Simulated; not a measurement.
System: anti-La2O3-type Mg3Sb2. Method: PBE (plane waves, PAW).

Run with plane-wave cutoff 520 eV, 12×12×6 k mesh (along the axes of the cell as run), scalar-relativistic PAW data made under PBE.

Computed at the level's own relaxed cell.

### Question
Estimate the Poisson ratio, elastic constant C66, elastic constant C11, elastic constant C13, Voigt–Reuss–Hill bulk modulus, elastic constant C12, elastic constant C33 and elastic constant C44 that the calculation returns.

### Answer

* **Poisson ratio**: 0.320
* **elastic constant C66**: 17.8 GPa
* **elastic constant C11**: 72.2 GPa
* **elastic constant C13**: 20.8 GPa
* **Voigt–Reuss–Hill bulk modulus**: 41.8 GPa
* **elastic constant C12**: 36.5 GPa
* **elastic constant C33**: 76.7 GPa
* **elastic constant C44**: 14.5 GPa

Elastic constants are with the ions relaxed.

Spin–orbit coupling is not included.

It cost around 29 core-minutes (rough) of CPU time.

The program is an electronic-structure code.
